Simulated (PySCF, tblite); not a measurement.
# C3H7Cl: changes of charge

Wanted: changes of charge for C3H7Cl (`CCCCl`).

Computed with tblite 0.8.0 and PySCF 2.14.0 and routines of our own; the level stands in each step. Atoms count from 0.

## Step 1: The starting structure

11 atoms, charge 0, multiplicity 1; geometry from: start built from the parent or by distance geometry.

## Step 2: Optimising the geometry with GFN2-xTB

The job: settings as JSON, then the geometry in Å.

```
{"job": {"kind": "relax", "xc": "GFN2-xTB", "basis": "xTB"}, "charge": 0, "multiplicity": 1}
C     -1.242800     0.302000     0.019400
C     -0.063500    -0.558700    -0.307000
C      1.273800    -0.018300     0.266500
Cl     1.720700     1.521600    -0.558800
H     -1.357900     0.473800     1.113200
H     -2.186300    -0.181500    -0.332000
H     -1.190900     1.285800    -0.484000
H      0.034400    -0.707500    -1.362500
H     -0.212200    -1.562800     0.158300
H      1.175200     0.181400     1.343000
H      2.060400    -0.730500     0.092000
```

Started as:

```console
$ OMP_NUM_THREADS=1 python redox_run.py task.json out
```

One launch serves the whole session: the jobs run in the order shown.

Output:

```text
step      E/eV     max force
  0    -395.63787    1.702
  1    -395.70971    0.325
  2    -395.71554    0.238
  3    -395.72000    0.105
  4    -395.72078    0.083
  5    -395.72146    0.061
  6    -395.72181    0.056
  7    -395.72222    0.056
  8    -395.72253    0.058
  9    -395.72293    0.060
 10    -395.72341    0.065
 11    -395.72391    0.056
 12    -395.72426    0.044
 13    -395.72448    0.040
 14    -395.72464    0.039
 15    -395.72479    0.029
 16    -395.72492    0.031
 17    -395.72502    0.028
 18    -395.72510    0.027
 19    -395.72517    0.020
 20    -395.72522    0.019
 21    -395.72526    0.020
 22    -395.72530    0.019
 23    -395.72535    0.021
 24    -395.72541    0.023
 25    -395.72548    0.022
 26    -395.72553    0.023
 27    -395.72557    0.021
 28    -395.72563    0.022
 29    -395.72571    0.028
 30    -395.72580    0.026
 31    -395.72587    0.019
 32    -395.72591    0.017
 33    -395.72596    0.019
 34    -395.72600    0.021
 35    -395.72603    0.013
 36    -395.72604    0.007
```

Along the way: (not every step is listed)

```
step  energy from step 0 (eV)  largest force (eV/Å)
   0                   0.0000                1.7015
   1                  -0.0718                0.3253
   2                  -0.0777                0.2375
   3                  -0.0821                0.1047
   4                  -0.0829                0.0832
   5                  -0.0836                0.0613
   6                  -0.0839                0.0563
   7                  -0.0843                0.0564
   8                  -0.0847                0.0576
  10                  -0.0855                0.0652
  12                  -0.0864                0.0440
  14                  -0.0868                0.0393
  16                  -0.0870                0.0314
  18                  -0.0872                0.0267
  20                  -0.0873                0.0188
  22                  -0.0874                0.0191
  24                  -0.0875                0.0229
  26                  -0.0877                0.0231
  28                  -0.0878                0.0223
  30                  -0.0879                0.0258
  31                  -0.0880                0.0192
  32                  -0.0880                0.0171
  33                  -0.0881                0.0190
  34                  -0.0881                0.0208
  35                  -0.0882                0.0128
  36                  -0.0882                0.0067
```

Distances of close pairs at the start and the end, largest changes first:

```
  bond  before (Å)  after (Å)  change (Å)
 C1–C2       1.552      1.520      -0.032
 C0–H5       1.117      1.087      -0.030
 C0–C1       1.496      1.524      +0.028
 C0–H4       1.113      1.088      -0.025
 C1–H8       1.117      1.093      -0.024
 C1–H7       1.070      1.091      +0.021
 C0–H6       1.106      1.087      -0.019
C2–Cl3       1.803      1.787      -0.017
```

The final coordinates are the input of the step that follows.

## Step 3: Vibrational analysis with GFN2-xTB

The job: settings as JSON, then the geometry in Å.

```
{"job": {"kind": "ir", "xc": "GFN2-xTB", "basis": "xTB"}, "charge": 0, "multiplicity": 1}
C     -1.252734     0.307740     0.024194
C     -0.059974    -0.589062    -0.282800
C      1.242719    -0.020444     0.255067
Cl     1.668321     1.508533    -0.565391
H     -1.368700     0.433609     1.098463
H     -2.165839    -0.126885    -0.374351
H     -1.111942     1.287621    -0.424702
H      0.025797    -0.731497    -1.361509
H     -0.206092    -1.570127     0.176588
H      1.164081     0.208954     1.317785
H      2.075213    -0.703101     0.084728
```

Output:

```text
mode    cm-1     km/mol
  1     119.3      1.02
  2     206.1      1.10
  3     284.8      0.56
  4     417.0      0.88
  5     666.0     11.98
  6     818.6      8.18
  7     882.1      1.47
  8     937.2      4.31
  9    1068.3      0.24
 10    1074.6      3.54
 11    1116.6      1.19
 12    1196.9      1.52
 13    1239.2      3.79
 14    1268.8     22.58
 15    1338.7      0.91
 16    1414.4     10.63
 17    1438.2      1.99
 18    1474.2      2.79
 19    1498.2      4.96
 20    1500.4      4.29
 21    2965.4     30.28
 22    2979.4      0.80
 23    2983.0      9.64
 24    2994.5     18.76
 25    3036.3     35.12
 26    3045.2     38.98
 27    3050.0     20.44
ZPE 245.315  H(298)-E 261.660  G(298)-E 170.470 kJ/mol  S 305.85 J/(mol K)
```

Which atoms move in the most intense modes:

```
cm⁻¹  km/mol                                atoms
 666    12.0                    C2 51 %, Cl3 25 %
1269    22.6  H9 29 %, H8 22 %, H10 18 %, C2 13 %
1414    10.6   H6 27 %, H4 25 %, H5 24 %, C0 18 %
2965    30.3                              H8 85 %
2994    18.8                     H7 73 %, H9 14 %
3036    35.1                              H4 89 %
3045    39.0                     H5 80 %, H6 12 %
3050    20.4                     H6 81 %, H5 13 %
```

## Step 4: Relaxing the molecule at PBE0-D3(BJ)/def2-SVP

Settings changed since step 3:

```diff
@@ -1,2 +1,2 @@
-{"job": {"kind": "ir", "xc": "GFN2-xTB", "basis": "xTB"}, "charge": 0, "multiplicity": 1}
+{"job": {"xc": "PBE0", "basis": "def2-SVP", "d3": "d3bj", "grid": 1, "kind": "geom"}, "charge": 0, "multiplicity": 1}
 C     -1.252734     0.307740     0.024194
```

Output:

```text
step   0  E = -578.21472397  max force = 0.012914
step   1  E = -578.21567205  max force = 0.002020
step   2  E = -578.21568913  max force = 0.000121
step   3  E = -578.21568927  max force = 0.000213
optimisation converged
```

Run time: 11 s. Hardware: 1 thread of Arm Neoverse V1, shared host; peak memory 0.39 GiB.

The steps of the relaxation:

```
step  energy from step 0 (eV)  largest force component (eV/Å)
   0                   0.0000                          0.6641
   1                  -0.0258                          0.1039
   2                  -0.0263                          0.0062
   3                  -0.0263                          0.0110
```

Distances of close pairs at the start and the end, largest changes first:

```
  bond  before (Å)  after (Å)  change (Å)
 C0–H4       1.088      1.102      +0.014
 C0–H6       1.087      1.100      +0.013
 C0–H5       1.087      1.100      +0.013
 C1–H8       1.093      1.105      +0.011
 C1–H7       1.091      1.103      +0.011
 C2–H9       1.090      1.100      +0.010
C2–H10       1.090      1.098      +0.008
C2–Cl3       1.787      1.794      +0.007
```

The final coordinates are the input of the step that follows.

```
                         at the end point                 value
  point group (found at 0.08 Å tolerance)                    C1
rotational constants (GHz, main isotopes)  11.827, 3.339, 2.859
                        dipole moment (D)                  1.93
```

## Step 5: Harmonic vibrations (C₃H₇Cl): PBE0-D3(BJ)/def2-SVP

The job: settings as JSON, then the geometry in Å.

```
{"job": {"xc": "PBE0", "basis": "def2-SVP", "d3": "d3bj", "grid": 2, "kind": "hessian"}, "charge": 0, "multiplicity": 1}
C     -1.266420     0.296365     0.026632
C     -0.057488    -0.576622    -0.263251
C      1.254435    -0.005494     0.233598
Cl     1.668946     1.541708    -0.574632
H     -1.399396     0.448732     1.109746
H     -2.188358    -0.158568    -0.364189
H     -1.150624     1.286293    -0.438825
H      0.027331    -0.764944    -1.346252
H     -0.178326    -1.565370     0.214002
H      1.220586     0.205190     1.312549
H      2.090359    -0.690867     0.039219
```

Output:

```text
coarse grid: 9224 points
cycle   1  E = -578.1285347839  dE =  1.167e-01  |g| = 2.880e-01  |ddm| = 3.050e+00
cycle   2  E = -578.1292322194  dE = -6.974e-04  |g| = 2.994e-01  |ddm| = 7.061e-01
cycle   3  E = -578.1525172697  dE = -2.329e-02  |g| = 3.122e-02  |ddm| = 3.332e-01
cycle   4  E = -578.1527286311  dE = -2.114e-04  |g| = 1.212e-02  |ddm| = 4.361e-02
cycle   5  E = -578.1527616143  dE = -3.298e-05  |g| = 4.055e-03  |ddm| = 1.384e-02
cycle   6  E = -578.1527657965  dE = -4.182e-06  |g| = 6.923e-04  |ddm| = 5.141e-03
final grid: 82976 points
cycle   7  E = -578.2156605451  dE = -1.550e-05  |g| = 6.784e-03  |ddm| = 1.866e-02
cycle   8  E = -578.2156545224  dE =  6.023e-06  |g| = 8.332e-03  |ddm| = 1.403e-02
cycle   9  E = -578.2156728252  dE = -1.830e-05  |g| = 6.342e-04  |ddm| = 8.072e-03
cycle  10  E = -578.2156729275  dE = -1.023e-07  |g| = 1.279e-04  |ddm| = 9.896e-04
cycle  11  E = -578.2156729314  dE = -3.908e-09  |g| = 3.168e-05  |ddm| = 1.410e-04
cycle  12  E = -578.2156729317  dE = -2.467e-10  |g| = 5.824e-06  |ddm| = 3.884e-05
cycle  13  E = -578.2156729317  dE = -9.095e-12  |g| = 1.134e-06  |ddm| = 8.470e-06
converged SCF energy = -578.2156729317

mode    cm-1
  1     146.2
  2     222.8
  3     302.3
  4     429.8
  5     683.5
  6     797.0
  7     875.5
  8     914.3
  9    1053.3
 10    1082.7
 11    1118.3
 12    1228.9
 13    1274.8
 14    1319.3
 15    1369.2
 16    1405.1
 17    1450.1
 18    1456.3
 19    1470.9
 20    1479.9
 21    3056.1
 22    3058.7
 23    3097.5
 24    3113.6
 25    3151.5
 26    3165.7
 27    3172.2
ZPE 250.593  H(298)-E 266.651  G(298)-E 176.140 kJ/mol  S 303.58 J/(mol K)
```

Run time: 1.7 min. Hardware: 1 thread of Arm Neoverse V1, shared host; peak memory 1.4 GiB.

Zero-point energy 250.59 kJ/mol (xTB gave 245.31).

## Step 6: Single point (C₃H₇Cl): wB97X-D3(BJ)/ma-def2-TZVP

Geometry: PBE0-D3(BJ)/def2-SVP.

Settings changed since step 5:

```diff
@@ -1,2 +1,2 @@
-{"job": {"xc": "PBE0", "basis": "def2-SVP", "d3": "d3bj", "grid": 2, "kind": "hessian"}, "charge": 0, "multiplicity": 1}
+{"job": {"kind": "sp", "xc": "wB97X", "basis": "ma-def2-TZVP", "d3": "d3bj", "grid": 2}, "charge": 0, "multiplicity": 1}
 C     -1.266420     0.296365     0.026632
```

Output:

```text
coarse grid: 9224 points
cycle   1  E = -578.8594101886  dE =  3.012e-01  |g| = 3.111e-01  |ddm| = 2.085e+00
cycle   2  E = -578.8742227244  dE = -1.481e-02  |g| = 2.618e-01  |ddm| = 4.848e-01
cycle   3  E = -578.8892546140  dE = -1.503e-02  |g| = 2.666e-02  |ddm| = 1.885e-01
cycle   4  E = -578.8895070313  dE = -2.524e-04  |g| = 9.657e-03  |ddm| = 4.249e-02
cycle   5  E = -578.8895384063  dE = -3.137e-05  |g| = 3.339e-03  |ddm| = 1.591e-02
cycle   6  E = -578.8895424511  dE = -4.045e-06  |g| = 8.451e-04  |ddm| = 6.164e-03
final grid: 82976 points
cycle   7  E = -578.8762745750  dE = -3.935e-05  |g| = 4.948e-03  |ddm| = 3.169e-02
cycle   8  E = -578.8762764513  dE = -1.876e-06  |g| = 2.533e-03  |ddm| = 4.706e-03
cycle   9  E = -578.8762773730  dE = -9.218e-07  |g| = 3.262e-04  |ddm| = 1.782e-03
cycle  10  E = -578.8762774012  dE = -2.814e-08  |g| = 1.260e-04  |ddm| = 4.254e-04
cycle  11  E = -578.8762774055  dE = -4.310e-09  |g| = 2.631e-05  |ddm| = 1.788e-04
converged SCF energy = -578.8762774055
```

It took 11 s on 1 thread of Arm Neoverse V1, shared host; peak memory 0.63 GiB.

Orbitals, density, ELF and potential are computed afterwards from the orbital file.

Frontier orbitals at wB97X/ma-def2-TZVP, with the share of their density that lies nearest to each atom:

```
orbital  energy (eV)                                                      lies on
   HOMO       -10.86                                            Cl3 78 %; H10 8 %
   LUMO         1.20  H8, H9, H10 about 18 % each; H4, H5 about 13 % each; H7 9 %
```

ELF in a plane through or near 5 of the atoms.

Ten even steps from '0' (0.00) to '9' (1.00):
```
0000000000000000000000000000
0000000000000000000000000000
0000000123221000000000000000
0000013566654100000000000000
0000136788876100032100000000
0000357888876101677510000000
0000247777764005888610000000
0000123566642005888510000000
0000000146653115534543200000
0000002452347558381788740000
0000269996279549847999970000
0000699999677226646999970000
0000599997325887412599730000
0000169972026999600033100000
0000002300027999800000000000
0000000000026998600000000000
0000000000001453100000000000
0000000000000000000000000000
0000000000000000000000000000
0000000000000000000000000000
```
The map spans 9.6 Å across and 8.3 Å up, centred on the molecule. Atoms in the plane (x, y in Å): C0 (1.3, 0.3), C1 (0.0, -0.6), C2 (-1.3, 0.1), H8 (0.1, -1.5), H10 (-2.1, -0.6).

log10 of the density (e/Å³) in the same plane.

Ten even steps from ' ' (-4.0) to '@' (1.7):
```
              ..........                                
          ..::::::::::::::....                          
        ..::--------------::::......                    
      ..::--==============--::::::::::....              
    ..::----==++++**++++====------------::..            
    ..::--==++**********++==============--::....        
    ..::--==++**********++====++++**++++==--::..        
    ..::--==++++********++==++**********++==--::..      
    ..::----++++**####****++++**######**++++----....    
    ..::--==++****##@@####****####@@####**++==--::..    
    ..::--==++**####%%##################****==--::..    
    ..::--==**######****##%%%%##**********++==--::..    
    ..::--==++******++****####****++++++++==----....    
      ..::--==========++**####**++====------::::..      
        ..::----------==++****++++----::::::....        
          ......::::::--==========--::....              
                  ....::--------::::..                  
                      ....::::......                    
                                                        
                                                        
```
The map spans 9.6 Å across and 8.3 Å up, centred on the molecule. Atoms in the plane (x, y in Å): C0 (1.3, 0.3), C1 (0.0, -0.6), C2 (-1.3, 0.1), H8 (0.1, -1.5), H10 (-2.1, -0.6).

On the surface of density 0.002 e/bohr³ the electrostatic potential runs from -0.76 V near Cl3 to 1.01 V near H10.

## Step 7: Single point (C₃H₇Cl+ (doublet)): wB97X-D3(BJ)/ma-def2-TZVP

Geometry: PBE0-D3(BJ)/def2-SVP, that of another charge or spin state.

Settings changed since step 6:

```diff
@@ -1,2 +1,2 @@
-{"job": {"kind": "sp", "xc": "wB97X", "basis": "ma-def2-TZVP", "d3": "d3bj", "grid": 2}, "charge": 0, "multiplicity": 1}
+{"job": {"kind": "sp", "xc": "wB97X", "basis": "ma-def2-TZVP", "d3": "d3bj", "grid": 2}, "charge": 1, "multiplicity": 2}
 C     -1.266420     0.296365     0.026632
```

Output:

```text
final grid: 82976 points
cycle   1  E = -578.4715977924  dE = -1.342e-10  |g| = 4.206e-06  |ddm| = 1.406e-05
converged SCF energy = -578.4715977924
```

It took 81 s on 1 thread of Arm Neoverse V1, shared host; peak memory 0.74 GiB.

## Step 8: Relaxing the molecule with GFN2-xTB

This step treats C₃H₇Cl+ (doublet), labelled `CCC[Cl+]` (the label fixes atoms and charge, not where charge and spin sit).

The job: settings as JSON, then the geometry in Å.

```
{"job": {"kind": "relax", "xc": "GFN2-xTB", "basis": "xTB"}, "charge": 1, "multiplicity": 2}
C     -1.250200     0.290200     0.021400
C     -0.068200    -0.568000    -0.286300
C      1.271900    -0.013100     0.236800
Cl     1.666500     1.556300    -0.595200
H     -1.402600     0.444900     1.121100
H     -2.199400    -0.160300    -0.373000
H     -1.150200     1.292100    -0.449800
H      0.038800    -0.755900    -1.341200
H     -0.169300    -1.572200     0.212800
H      1.211200     0.202500     1.317900
H      2.083400    -0.694800     0.032300
```

Output:

```text
step      E/eV     max force
  0    -381.30408    1.479
  1    -381.37538    0.539
  2    -381.39588    0.327
  3    -381.40517    0.306
  4    -381.41376    0.301
  5    -381.41864    0.265
  6    -381.42323    0.215
  7    -381.42659    0.170
  8    -381.42906    0.136
  9    -381.43138    0.150
 10    -381.43442    0.159
 11    -381.43791    0.190
 12    -381.44126    0.167
 13    -381.44418    0.173
 14    -381.44738    0.186
 15    -381.45261    0.239
 16    -381.46097    0.294
 17    -381.46830    0.273
 18    -381.47164    0.175
 19    -381.47389    0.156
 20    -381.47577    0.151
 21    -381.47857    0.208
 22    -381.48176    0.191
 23    -381.48483    0.148
 24    -381.48724    0.117
 25    -381.48934    0.121
 26    -381.49105    0.110
 27    -381.49225    0.087
 28    -381.49303    0.087
 29    -381.49380    0.113
 30    -381.49486    0.105
 31    -381.49787    0.117
 32    -381.49925    0.110
 33    -381.50098    0.108
 34    -381.50218    0.090
 35    -381.50334    0.086
 36    -381.50431    0.089
 37    -381.50535    0.089
 38    -381.50674    0.122
 39    -381.50879    0.155
 40    -381.51139    0.174
 41    -381.51435    0.192
 42    -381.51769    0.194
 43    -381.51992    0.346
 44    -381.52557    0.228
 45    -381.53002    0.157
 46    -381.53378    0.219
 47    -381.53591    0.204
 48    -381.53768    0.150
 49    -381.53961    0.125
 50    -381.54166    0.141
 51    -381.54339    0.072
 52    -381.54380    0.053
 53    -381.54421    0.045
 54    -381.54441    0.040
 55    -381.54466    0.040
 56    -381.54485    0.027
 57    -381.54496    0.022
 58    -381.54501    0.014
 59    -381.54505    0.013
 60    -381.54509    0.011
 61    -381.54511    0.009
```

The steps of the relaxation: (not every step is listed)

```
step  energy from step 0 (eV)  largest force (eV/Å)
   0                   0.0000                1.4786
   1                  -0.0713                0.5390
   2                  -0.0918                0.3275
   3                  -0.1011                0.3063
   4                  -0.1097                0.3007
   5                  -0.1146                0.2647
   6                  -0.1191                0.2149
   7                  -0.1225                0.1699
   8                  -0.1250                0.1363
  12                  -0.1372                0.1669
  16                  -0.1569                0.2944
  20                  -0.1717                0.1509
  24                  -0.1832                0.1172
  28                  -0.1889                0.0871
  32                  -0.1952                0.1101
  36                  -0.2002                0.0886
  40                  -0.2073                0.1741
  44                  -0.2215                0.2281
  48                  -0.2336                0.1504
  52                  -0.2397                0.0532
  56                  -0.2408                0.0271
  57                  -0.2409                0.0224
  58                  -0.2409                0.0142
  59                  -0.2410                0.0130
  60                  -0.2410                0.0110
  61                  -0.2410                0.0089
```

Distances of close pairs at the start and the end, largest changes first:

```
  bond  before (Å)  after (Å)  change (Å)
C2–Cl3       1.820      1.766      -0.054
 C0–H5       1.122      1.087      -0.036
 C1–C2       1.542      1.514      -0.028
 C1–H7       1.077      1.102      +0.026
 C0–H4       1.121      1.096      -0.025
 C1–H8       1.126      1.101      -0.025
C2–H10       1.079      1.099      +0.020
 C0–H6       1.112      1.096      -0.016
```

The end geometry stands in the next job.

## Step 9: Harmonic vibrations with GFN2-xTB

The job: settings as JSON, then the geometry in Å.

```
{"job": {"kind": "ir", "xc": "GFN2-xTB", "basis": "xTB"}, "charge": 1, "multiplicity": 2}
C     -1.238677     0.337839    -0.138452
C     -0.082141    -0.615694    -0.121311
C      1.271638    -0.013470     0.188961
Cl     1.297487     1.749100     0.292055
H     -1.308178     0.890885     0.804699
H     -2.174811    -0.182552    -0.322162
H     -1.106212     1.113952    -0.900247
H     -0.037583    -1.136643    -1.091857
H     -0.286202    -1.438919     0.580632
H      1.662309    -0.378124     1.151565
H      2.034265    -0.304611    -0.547214
```

Output:

```text
mode    cm-1     km/mol
  1      48.6      0.91
  2     228.2      2.46
  3     236.0      7.38
  4     471.5      2.09
  5     642.2     68.21
  6     725.2     33.17
  7     731.3      2.44
  8     932.6     20.22
  9     963.5      2.14
 10     998.9      5.89
 11    1047.6      6.57
 12    1056.9      9.67
 13    1132.2     47.89
 14    1189.4     20.40
 15    1268.8     22.71
 16    1297.6    198.95
 17    1320.7     40.43
 18    1348.4    212.19
 19    1363.7     65.24
 20    1409.7      3.01
 21    2829.7      3.94
 22    2838.9     79.74
 23    2877.9     97.15
 24    2891.1     84.41
 25    2918.0     14.78
 26    2958.5    101.49
 27    3067.8      8.26
ZPE 232.047  H(298)-E 249.145  G(298)-E 154.973 kJ/mol  S 315.85 J/(mol K)
```

The strongest bands and the atoms that carry them (share of the mass-weighted mode):

```
cm⁻¹  km/mol                                atoms
 642    68.2  H9 23 %, H10 20 %, H8 18 %, H7 18 %
1298   198.9                    H10 37 %, H9 33 %
1348   212.2                     H8 33 %, H7 30 %
1364    65.2                     H6 29 %, H4 28 %
2839    79.7           H9 53 %, H7 17 %, H10 15 %
2878    97.2           H10 61 %, H9 19 %, H8 11 %
2891    84.4           H8 53 %, H7 27 %, H10 10 %
2958   101.5                     H4 48 %, H6 47 %
```

(Part 1 of 3 ends here.)
